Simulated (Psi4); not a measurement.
**wB97X/aug-cc-pVDZ run of SOF2 (thionyl fluoride)**

What is the vertical singlet–triplet gap of SOF2 (thionyl fluoride) at wB97X/aug-cc-pVDZ? Input form: a QCSchema input.

The results are computed with Psi4 1.11.

1 further run of the same task is left out (set aside as unsound or not needed).

**1. The molecule**

SOF2 has 4 atoms, charge 0, and is taken as a singlet. As SMILES, `O=S(F)F`. The coordinates come from a PBE0-D4/def2-TZVP relaxation.

Bond lengths: O1–S2 1.419 Å, S2–F3 1.588 Å, S2–F4 1.588 Å. Angles: O1–S2–F3 106.5°, O1–S2–F4 106.4°, F3–S2–F4 93.0°.

**2. The energy at wB97X/aug-cc-pVDZ**

The input, job.json:

```json
{
 "schema_name": "qcschema_input",
 "schema_version": 1,
 "molecule": {
  "schema_name": "qcschema_molecule",
  "schema_version": 2,
  "symbols": ["O", "S", "F", "F"],
  "geometry": [1.76198064, 0.12585576, -1.92336325, -0.28591556, -0.80540127, -0.46430571, -2.12480805, 1.51971775, 0.00075589, 0.64874298, -0.84017224, 2.38691307],
  "molecular_charge": 0,
  "molecular_multiplicity": 1,
  "fix_symmetry": "c1",
  "fix_com": true,
  "fix_orientation": true
 },
 "driver": "energy",
 "model": {
  "method": "wb97x",
  "basis": "aug-cc-pVDZ"
 },
 "keywords": {
  "puream": true,
  "e_convergence": 1e-09,
  "d_convergence": 1e-08,
  "scf_type": "pk",
  "dft_radial_points": 99,
  "dft_spherical_points": 590,
  "scf_properties": ["MAYER_INDICES", "MULLIKEN_CHARGES", "QUADRUPOLE"]
 }
}
```

The run is started by

```console
$ psi4 --qcschema job.json -n 1 --memory 1600MB
```

stdout:

```text
[...]
  Running in c1 symmetry.
[...]
  Nuclear repulsion =  193.929517276310008
[...]
  Multiplicity = 1
[...]
  Nalpha       = 21
  Nbeta        = 21
[...]
    Number of basis functions: 96
[...]
   @RKS iter   1:  -672.82123448254640    1.68918e-01   7.66848e-03 DIIS/ADIIS
[...]
   @RKS iter  13:  -673.02761362990873   -1.13687e-12   2.31770e-09 DIIS
[...]
    Orbital Energies [Eh]
    ---------------------
    Doubly Occupied:
       1A    -89.131730     2A    -24.827950     3A    -24.827937
       4A    -19.272267     5A     -8.279237     6A     -6.242657
       7A     -6.241848     8A     -6.232236     9A     -1.441781
      10A     -1.378508    11A     -1.248289    12A     -0.863883
      13A     -0.724320    14A     -0.690618    15A     -0.660103
      16A     -0.608117    17A     -0.599125    18A     -0.571945
      19A     -0.529595    20A     -0.499604    21A     -0.447173
[...]
  @RKS Final Energy:  -673.02761362990873
   => Energetics <=
    Nuclear Repulsion Energy =            193.9295172763100084
    One-Electron Energy =               -1315.4913769427232637
    Two-Electron Energy =                 489.5778521686424369
    DFT Exchange-Correlation Energy =     -41.0436061321378887
    Empirical Dispersion Energy =           0.0000000000000000
    VV10 Nonlocal Energy =                  0.0000000000000000
    Total Energy =                       -673.0276136299087284
[...]
 Multipole Moments:
 ------------------------------------------------------------------------------------
     Multipole            Electronic (a.u.)      Nuclear  (a.u.)        Total (a.u.)
 ------------------------------------------------------------------------------------
 L = 1.  Multiply by 2.5417464519 to convert [e a0] to [Debye]
 Dipole X            :          3.3128479           -3.7633895           -0.4505416
 Dipole Y            :          5.2434159           -5.7636646           -0.5202488
 Dipole Z            :          1.3357420           -1.3267767            0.0089653
 Magnitude           :                                                    0.6882782
 L = 2.  Multiply by 1.3450342976 to convert [e a0^2] to [Debye ang]
 Quadrupole XX       :        -92.0706450           70.5656599          -21.5049851
 Quadrupole XY       :         28.7679779          -28.5090078            0.2589701
[...]
  Mulliken Charges: (a.u.)
   Center  Symbol    Alpha    Beta     Spin     Total
       1     O     4.28197  4.28197  0.00000 -0.56394
       2     S     7.29351  7.29351  0.00000  1.41297
       3     F     4.71226  4.71226  0.00000 -0.42451
       4     F     4.71226  4.71226  0.00000 -0.42452
   Total alpha = 21.00000, Total beta = 21.00000, Total charge = -0.00000
  Mayer Bond Indices:
[...]
```

The result, in JSON:

```text
{
 "driver": "energy",
 "model": {
  "method": "wb97x",
  "basis": "aug-cc-pVDZ"
 },
 "success": true,
 "return_result": -673.0276136299087,
 "properties": {
  "calcinfo_nbasis": 96,
  "calcinfo_nmo": 96,
  "calcinfo_nalpha": 21,
  "calcinfo_nbeta": 21,
  "calcinfo_natom": 4,
  "nuclear_repulsion_energy": 193.92951727631,
  "return_energy": -673.0276136299087,
  "scf_one_electron_energy": -1315.4913769427233,
  "scf_two_electron_energy": 489.57785216864244,
  "scf_xc_energy": -41.04360613213789,
  "scf_dipole_moment": [-0.45054157538661244, -0.5202487756993062, 0.008965311657969544],
  "scf_total_energy": -673.0276136299087,
  "scf_iterations": 13
 }
}
```

Wall time 20 s (1 thread of Intel Xeon Platinum 8488C (Sapphire Rapids), shared host); peak memory 0.84 GiB.

**3. The triplet: energy and gradient at U-wB97X/aug-cc-pVDZ**

The input, input.json:

```json
{
 "schema_name": "qcschema_input",
 "schema_version": 1,
 "molecule": {
  "schema_name": "qcschema_molecule",
  "schema_version": 2,
  "symbols": ["O", "S", "F", "F"],
  "geometry": [1.76198064, 0.12585576, -1.92336325, -0.28591556, -0.80540127, -0.46430571, -2.12480805, 1.51971775, 0.00075589, 0.64874298, -0.84017224, 2.38691307],
  "molecular_charge": 0,
  "molecular_multiplicity": 3,
  "fix_symmetry": "c1"
 },
 "driver": "gradient",
 "model": {
  "method": "wb97x",
  "basis": "aug-cc-pVDZ"
 },
 "keywords": {
  "reference": "uks",
  "puream": true,
  "e_convergence": 1e-09,
  "d_convergence": 1e-08,
  "scf_type": "pk",
  "dft_radial_points": 99,
  "dft_spherical_points": 590,
  "maxiter": 100
 }
}
```

The run is started by

```console
$ psi4 --qcschema input.json -n 1 --memory 1600MB
```

stdout:

```text
[...]
  Running in c1 symmetry.
[...]
  Nuclear repulsion =  193.929517276310037
[...]
  Multiplicity = 3
[...]
  Nalpha       = 22
  Nbeta        = 20
[...]
    Number of basis functions: 96
[...]
   @UKS iter   1:  -672.62444190042834    3.65711e-01   7.22411e-03 ADIIS/DIIS
[...]
   @UKS iter  17:  -672.82042579119513   -1.13687e-12   5.37129e-09 DIIS
[...]
   @S^2 Observed:                2.012064694E+00
[...]
    Orbital Energies [Eh]
    ---------------------
    Alpha Occupied:
       1A    -89.109554     2A    -24.829770     3A    -24.829751
       4A    -19.315078     5A     -8.261807     6A     -6.225358
       7A     -6.222177     8A     -6.220686     9A     -1.448772
      10A     -1.385091    11A     -1.282929    12A     -0.884754
      13A     -0.739543    14A     -0.710914    15A     -0.681085
      16A     -0.625216    17A     -0.608891    18A     -0.575084
      19A     -0.557634    20A     -0.535947    21A     -0.505879
      22A     -0.241179
    Alpha Virtual:
      23A      0.056112    24A      0.083000    25A      0.091923
[...]
  @UKS Final Energy:  -672.82042579119513
   => Energetics <=
    Nuclear Repulsion Energy =            193.9295172763100368
    One-Electron Energy =               -1315.2857870274312972
    Two-Electron Energy =                 489.5870049746982886
    DFT Exchange-Correlation Energy =     -41.0511610147720276
    Empirical Dispersion Energy =           0.0000000000000000
    VV10 Nonlocal Energy =                  0.0000000000000000
    Total Energy =                       -672.8204257911950208
[...]
 Multipole Moments:
 ------------------------------------------------------------------------------------
     Multipole            Electronic (a.u.)      Nuclear  (a.u.)        Total (a.u.)
 ------------------------------------------------------------------------------------
 L = 1.  Multiply by 2.5417464519 to convert [e a0] to [Debye]
 Dipole X            :         -0.9119890            0.6345250           -0.2774640
 Dipole Y            :          0.1785672           -0.4738255           -0.2952583
 Dipole Z            :          1.2365381           -1.2061231            0.0304151
 Magnitude           :                                                    0.4063112
[...]
  -Total Gradient:
     Atom            X                  Y                   Z
    ------   -----------------  -----------------  -----------------
       1       -0.101946695383    -0.044343160883     0.074614316350
       2        0.066123301773     0.124714120762     0.046539621304
       3        0.041451123729    -0.060435058509    -0.039962979808
       4       -0.006036491884    -0.020042816584    -0.080819761936
[...]
```

The result, in JSON:

```text
{
 "driver": "gradient",
 "model": {
  "method": "wb97x",
  "basis": "aug-cc-pVDZ"
 },
 "success": true,
 "return_result": [-0.10194669538304402, -0.04434316088324394, 0.0746143163501797, 0.06612330177306222, 0.12471412076204244, 0.04653962130392995, 0.041451123729264946, -0.060435058509005754, -0.03996297980794028, -0.006036491884172865, -0.020042816583502834, -0.0808197619356274],
 "properties": {
  "calcinfo_nbasis": 96,
  "calcinfo_nmo": 96,
  "calcinfo_nalpha": 22,
  "calcinfo_nbeta": 20,
  "calcinfo_natom": 4,
  "nuclear_repulsion_energy": 193.92951727631004,
  "return_energy": -672.8204257911951,
  "return_gradient": [-0.10194669538304402, -0.04434316088324394, 0.0746143163501797, 0.06612330177306222, 0.12471412076204244, 0.04653962130392995, 0.041451123729264946, -0.060435058509005754, -0.03996297980794028, -0.006036491884172865, -0.020042816583502834, -0.0808197619356274],
  "scf_one_electron_energy": -1315.2857870274313,
  "scf_two_electron_energy": 489.5870049746983,
  "scf_xc_energy": -41.05116101477203,
  "scf_dipole_moment": [-0.2774640015040921, -0.2952583196903724, 0.030415056308712662],
  "scf_total_energy": -672.8204257911951,
  "scf_total_gradient": [-0.10194669538304402, -0.04434316088324394, 0.0746143163501797, 0.06612330177306222, 0.12471412076204244, 0.04653962130392995, 0.041451123729264946, -0.060435058509005754, -0.03996297980794028, -0.006036491884172865, -0.020042816583502834, -0.0808197619356274],
  "scf_iterations": 17
 }
}
```

Wall time 54 s (1 thread of Intel Xeon Platinum 8488C (Sapphire Rapids), shared host); peak memory 0.84 GiB.

**4. Outcome**

Level: wB97X/aug-cc-pVDZ.

| quantity | value |
| --- | --- |
| singlet: total energy | -673.02761 Eh |
| singlet: dipole moment | 1.75 D |
| singlet: HOMO energy | -12.17 eV |
| singlet: LUMO energy | 0.91 eV |
| singlet: HOMO–LUMO gap | 13.08 eV |
| triplet: total energy | -672.82043 Eh |
| triplet: dipole moment | 1.03 D |
| triplet: HOMO energy (highest over α and β) | -6.56 eV |
| triplet: LUMO energy (lowest over α and β) | -4.61 eV |
| triplet: ⟨S²⟩ | 2.012 |
| triplet: largest force on an atom | 7.643 eV/Å |
| vertical energy of the triplet above the singlet | 5.638 eV |

What this shows: At this shape the triplet lies 5.64 eV (544 kJ/mol) above the singlet.
